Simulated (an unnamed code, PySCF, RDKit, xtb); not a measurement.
# Isomers of AlH3O2, a sample narrowed down, part 2 of 2

The sample is small against all isomers, and the most stable one of this formula need not be in it.

xtb, the unnamed code and PySCF; isolated molecules. Earlier steps stand in the parts before.

## (13) Electronic excitations (TD-PBE0/def2-SVPD)

An in-house driver calls PySCF's response routines at TD-PBE0/def2-SVPD; it has no typed input.

The log of the run:

```text
coarse grid: 5656 points
cycle   1  E = -394.0741989142  dE =  1.429e-01  |g| = 9.984e-01  |ddm| = 2.506e+00
cycle   2  E = -393.6824620766  dE =  3.917e-01  |g| = 1.710e+00  |ddm| = 2.583e+00
cycle   3  E = -394.2659452358  dE = -5.835e-01  |g| = 5.850e-02  |ddm| = 1.575e+00
cycle   4  E = -394.2667261256  dE = -7.809e-04  |g| = 1.234e-02  |ddm| = 9.933e-02
cycle   5  E = -394.2667613796  dE = -3.525e-05  |g| = 1.567e-03  |ddm| = 1.871e-02
cycle   6  E = -394.2667619240  dE = -5.443e-07  |g| = 3.319e-04  |ddm| = 2.406e-03
final grid: 50424 points
cycle   7  E = -394.3311102090  dE = -1.220e-05  |g| = 6.388e-03  |ddm| = 2.543e-02
cycle   8  E = -394.3310983372  dE =  1.187e-05  |g| = 1.025e-02  |ddm| = 1.464e-02
cycle   9  E = -394.3311179413  dE = -1.960e-05  |g| = 1.073e-04  |ddm| = 9.006e-03
cycle  10  E = -394.3311179442  dE = -2.898e-09  |g| = 5.674e-05  |ddm| = 2.420e-04
cycle  11  E = -394.3311179448  dE = -5.948e-10  |g| = 2.984e-05  |ddm| = 8.069e-05
converged SCF energy = -394.3311179448

Static polarisability (au): isotropic 34.221, principal 30.521 35.797 36.346

Singlet excitations
state   eV       nm        f      main configurations
  1   7.2410    171.2   0.00000   H->L 0.97
  2   7.4069    167.4   0.03774   H-1->L 0.84, H->L+1 0.14
  3   7.6414    162.3   0.00000   H-1->L+1 0.99
  4   7.7480    160.0   0.02778   H-3->L 0.72, H-2->L+1 0.23
  5   8.0916    153.2   0.03525   H-2->L 0.82, H-3->L+1 0.13
  6   8.0974    153.1   0.10595   H->L+1 0.81, H-1->L 0.13
  7   8.1420    152.3   0.25057   H-2->L+1 0.73, H-3->L 0.22
  8   8.4122    147.4   0.11533   H-4->L 0.63, H-1->L+2 0.13, H-2->L 0.12

Triplet excitations (Tamm-Dancoff, eV): 6.8985 6.9262 7.0311
```

The roots found:

```csv
excited state,energy (eV),strength
1,7.241,0.0000
2,7.407,0.0377
3,7.641,0.0000
4,7.748,0.0278
5,8.092,0.0352
6,8.097,0.1060
7,8.142,0.2506
8,8.412,0.1153
```

## (14) NMR shieldings (GIAO PBE0/pcSseg-1)

An in-house driver calls PySCF's response routines at GIAO PBE0/pcSseg-1; it has no typed input.

The log of the run:

```text
coarse grid: 5656 points
cycle   1  E = -394.2455225182  dE =  1.729e-01  |g| = 1.062e+00  |ddm| = 2.162e+00
cycle   2  E = -393.9117636542  dE =  3.338e-01  |g| = 1.688e+00  |ddm| = 1.491e+00
cycle   3  E = -394.4455653727  dE = -5.338e-01  |g| = 6.883e-02  |ddm| = 1.008e+00
cycle   4  E = -394.4466155649  dE = -1.050e-03  |g| = 1.323e-02  |ddm| = 6.515e-02
cycle   5  E = -394.4466531653  dE = -3.760e-05  |g| = 2.085e-03  |ddm| = 1.334e-02
cycle   6  E = -394.4466539013  dE = -7.361e-07  |g| = 4.406e-04  |ddm| = 1.854e-03
final grid: 50424 points
cycle   7  E = -394.4831460863  dE = -1.179e-05  |g| = 7.122e-03  |ddm| = 8.948e-03
cycle   8  E = -394.4831347728  dE =  1.131e-05  |g| = 1.082e-02  |ddm| = 8.813e-03
cycle   9  E = -394.4831544929  dE = -1.972e-05  |g| = 1.848e-04  |ddm| = 5.352e-03
cycle  10  E = -394.4831544985  dE = -5.600e-09  |g| = 5.693e-05  |ddm| = 1.898e-04
cycle  11  E = -394.4831544989  dE = -4.041e-10  |g| = 1.521e-05  |ddm| = 5.083e-05
converged SCF energy = -394.4831544989

GIAO shielding tensors (ppm)
atom      isotropic    diamagn.    paramagn.     s11        s22        s33       span
  0 Al     449.343     794.836    -345.493    393.985    458.884    495.161    101.176
  1 O      297.665     390.965     -93.300    247.210    288.220    357.565    110.355
  2 O      297.658     391.849     -94.191    247.193    288.225    357.557    110.364
  3 H       29.690      31.852      -2.161     22.339     22.985     43.748     21.409
  4 H       27.487      27.758      -0.270     23.880     25.198     33.384      9.504
  5 H       29.691      32.697      -3.007     22.339     22.986     43.747     21.409
```

Isotropic shieldings, averaged over atoms that the bond graph makes equivalent (absolute, not shifts):

```csv
atoms,shielding (ppm)
Al1,449.3
"O2, O3",297.7
"H4, H6",29.69
H5,27.49
```

## (15) The cation at the same geometry (PBE0/def2-TZVPD)

The input, input.yaml:

```yaml
crystal:
  periodic: [false, false, false]
  atoms:
    - {symbol: Al, position_ang: [-2.491071, -0.241929, 1.325308]}
    - {symbol: O, position_ang: [-2.679734, 1.158482, 2.266104]}
    - {symbol: O, position_ang: [-1.010004, -0.791359, 0.703705]}
    - {symbol: H, position_ang: [-2.031567, 1.796366, 2.563044]}
    - {symbol: H, position_ang: [-3.772874, -1.086074, 1.008639]}
    - {symbol: H, position_ang: [-0.130657, -0.423330, 0.784258]}
basis:
  gaussian:
    orbitals: def2-TZVPD
total_charge: 1
magnetization:
  spin_polarized: true
  initial_magnetization: 1
hamiltonian:
  xc: {name: PBE0}
```

Started as:

```sh
$ dft run input.yaml --threads 2 --pin off --max-ram 5220MiB --events-out events.jsonl --progress --plain --runs-dir runs
```

The log of the run:

```text
Warning: RAYON_NUM_THREADS=2 ignored (pool sized by the plan → 2); use --threads N
[... 2 set-up lines as earlier in the session ...]
  parameter a = 0.25
  parameter kappa = 0.804
  parameter beta = 0.06672455060314922
  exchange = (1 - a)*pbe_x(kappa = kappa, mu = beta*pi^2/3) + a*exact_x
  correlation = pbe_c(beta = beta)
815 factors; their error is unknown
mean field evaluation 1: about -10700.0868 eV, gradient 8.8e1 eV
mean field evaluation 2: about -10555.8985 eV, gradient 1.7e2 eV
mean field evaluation 4: about -10724.9673 eV, gradient 5.2e0 eV
mean field evaluation 8: about -10725.1139 eV, gradient 7.3e-1 eV
mean field evaluation 16: about -10725.8682 eV, gradient 1.7e-1 eV
mean field evaluation 32: about -10725.8541 eV, gradient 2.5e-1 eV
mean field -10725.88963433 eV, -394.1691737924 hartree, gradient 4.6e-6 eV, S^2 0.765665; 7 other end points of the search recorded, 0 dependent functions left out
reference -10725.88966888 eV, -394.1691750621 hartree; 16, 15 occupied and 134, 135 virtual orbitals, 815 factors
Total energy: -10725.88966888 eV, -394.1691750621 hartree
```

Wall time 15 s (2 threads of Arm Neoverse V2, shared host); peak memory 0.43 GiB.

Difference from the parent: 11.46 eV.

## (16) The anion at the same geometry (PBE0/def2-TZVPD)

The input, input.yaml:

```yaml
basis:
  gaussian:
    orbitals: def2-TZVPD
crystal:
  periodic: [false, false, false]
  atoms:
    - symbol: Al
      position_ang: [-2.491071, -0.241929, 1.325308]
    - symbol: O
      position_ang: [-2.679734, 1.158482, 2.266104]
    - symbol: O
      position_ang: [-1.010004, -0.791359, 0.703705]
    - symbol: H
      position_ang: [-2.031567, 1.796366, 2.563044]
    - symbol: H
      position_ang: [-3.772874, -1.086074, 1.008639]
    - symbol: H
      position_ang: [-0.130657, -0.423330, 0.784258]
total_charge: -1
magnetization:
  spin_polarized: true
  initial_magnetization: 1
hamiltonian:
  xc: {name: PBE0}
scf:
  lower_state_search: "off"
```

Started as:

```sh
$ dft run input.yaml --threads 2 --pin off --max-ram 5220MiB --events-out events.jsonl --progress --plain --runs-dir runs
```

The log of the run, cut to the lines that bear on the results:

```text
Warning: RAYON_NUM_THREADS=2 ignored (pool sized by the plan → 2); use --threads N
[... 2 set-up lines as earlier in the session ...]
[...]
815 factors; their error is unknown
[...]
mean field -10736.82203151 eV, -394.5709319787 hartree, gradient 8.6e-6 eV, S^2 0.750658; 0 other end points of the search recorded, 0 dependent functions left out
reference -10736.82206235 eV, -394.5709331119 hartree; 17, 16 occupied and 133, 134 virtual orbitals, 815 factors
Total energy: -10736.82206235 eV, -394.5709331119 hartree
Checks for a lower state left out: stability, starts, cluster_reference, orbital_swaps, neighbouring_geometries, increment
```

It took 2.1 s on 2 threads of Arm Neoverse V2, shared host.

Parent less the species with the added electron: -0.52 eV. The extra electron isn't bound at this geometry, so the number measures the basis, not the molecule.

## (17) The triplet at the same geometry (PBE0/def2-TZVPD)

The input, input.yaml:

```yaml
crystal:
  periodic: [false, false, false]
  atoms:
    - {symbol: Al, position_ang: [-2.491071, -0.241929, 1.325308]}
    - {symbol: O, position_ang: [-2.679734, 1.158482, 2.266104]}
    - {symbol: O, position_ang: [-1.010004, -0.791359, 0.703705]}
    - {symbol: H, position_ang: [-2.031567, 1.796366, 2.563044]}
    - {symbol: H, position_ang: [-3.772874, -1.086074, 1.008639]}
    - {symbol: H, position_ang: [-0.130657, -0.423330, 0.784258]}
basis:
  gaussian:
    orbitals: def2-TZVPD
magnetization:
  spin_polarized: true
  initial_magnetization: 2
hamiltonian:
  xc: {name: PBE0}
```

Started as:

```sh
$ dft run input.yaml --threads 2 --pin off --max-ram 5220MiB --events-out events.jsonl --progress --plain --runs-dir runs
```

The log of the run, cut to the lines that bear on the results:

```text
Warning: RAYON_NUM_THREADS=2 ignored (pool sized by the plan → 2); use --threads N
[... 7 set-up lines as earlier in the session ...]
815 factors; their error is unknown
mean field evaluation 1: about -10717.4323 eV, gradient 6.0e1 eV
mean field evaluation 2: about -10652.1555 eV, gradient 1.3e2 eV
mean field evaluation 4: about -10729.8042 eV, gradient 5.0e0 eV
mean field evaluation 8: about -10729.9469 eV, gradient 1.0e-1 eV
mean field evaluation 16: about -10729.9702 eV, gradient 3.3e-3 eV
mean field evaluation 32: about -10730.4970 eV, gradient 7.2e-3 eV
mean field evaluation 64: about -10730.3976 eV, gradient 4.2e0 eV
mean field -10730.49695706 eV, -394.3384897800 hartree, gradient 2.9e-6 eV, S^2 2.013659; 8 other end points of the search recorded, 0 dependent functions left out
reference -10730.49700378 eV, -394.3384914967 hartree; 17, 15 occupied and 133, 135 virtual orbitals, 815 factors
Total energy: -10730.49700378 eV, -394.3384914967 hartree
```

Wall time 20 s (2 threads of Arm Neoverse V2, shared host); peak memory 0.43 GiB.

It lies 6.85 eV above the singlet.

## (18) Stability of the closed-shell solution (PBE0/def2-SVP)

The input, job.py:

```python
# [OH][AlH][OH]
from pyscf import gto, dft

system = gto.M(
    atom=[
    ('Al', (-2.491071, -0.241929, 1.325308)),
    ('O', (-2.679734, 1.158482, 2.266104)),
    ('O', (-1.010004, -0.791359, 0.703705)),
    ('H', (-2.031567, 1.796366, 2.563044)),
    ('H', (-3.772874, -1.086074, 1.008639)),
    ('H', (-0.130657, -0.423330, 0.784258)),
],
    verbose=3,
    spin=0,
    max_memory=3720,
    basis='def2-svp',
)

calc0 = dft.RKS(system, xc='pbe0')
calc0 = calc0.density_fit(auxbasis='def2-universal-jkfit')
calc0.grids.level = 3
calc0.max_cycle = 100
calc0.kernel()
if not calc0.converged:
    calc0 = calc0.newton().run(calc0.mo_coeff, calc0.mo_occ)

e_tot = calc0.e_tot
print('E = %.10f Eh' % e_tot)
mo_i, mo_e, stable_i, stable_e = calc0.stability(internal=True, external=True, return_status=True)
print('stable: internal', stable_i, 'external', stable_e)
```

Started as:

```sh
$ OMP_NUM_THREADS=2 python job.py
```

The log of the run:

```text
converged SCF energy = -394.305814436708
E = -394.3058144367 Eh
<class 'pyscf.df.df_jk.DFRKS'> wavefunction is stable in the internal stability analysis
<class 'pyscf.df.df_jk.DFRKS'> wavefunction is stable in the real -> complex stability analysis
<class 'pyscf.df.df_jk.DFRKS'> wavefunction is stable in the RHF/RKS -> UHF/UKS stability analysis
stable: internal True external True
```

## (19) Results

What follows sums up all 2 parts.

| quantity | value |
| --- | --- |
| lowest structure found | [OH][AlH][OH], singlet, C2v |
| funnel | 2 starts, 1 minima at GFN2-xTB, 2 screening runs, 2 relaxed, 1 ranked |
| harmonic wavenumbers, lowest and highest (PBE0-D4/def2-SVP) | 254 and 4009 cm⁻¹ |
| rotational constants, same geometry | 1.02, 0.2157, 0.1781 cm⁻¹ |
| dipole moment (PBE0/def2-TZVPD) | 2.25 D |
| HOMO energy (PBE0/def2-TZVPD) | -9.11 eV |
| LUMO energy (PBE0/def2-TZVPD) | -0.59 eV |
| HOMO–LUMO gap (PBE0/def2-TZVPD) | 8.53 eV |
| lowest excitation (TD-PBE0/def2-SVPD) | 7.24 eV (f = 0.000) |
| strongest of the states computed, same level | 8.14 eV (f = 0.251) |
| lowest triplet excitation, same level, Tamm-Dancoff | 6.90 eV |
| vertical ionisation energy | 11.46 eV |
| vertical electron affinity | -0.52 eV (unbound: the value depends on the basis) |
| vertical triplet less singlet | +6.85 eV |

What this shows: The lowest structure found is `[OH][AlH][OH]`. Lowest found is not proven lowest: the search is finite, and each finalist counts with one conformer. Only 1 drawn pattern was tried, so whole families of isomers are missing, and the result ranks this sample alone.
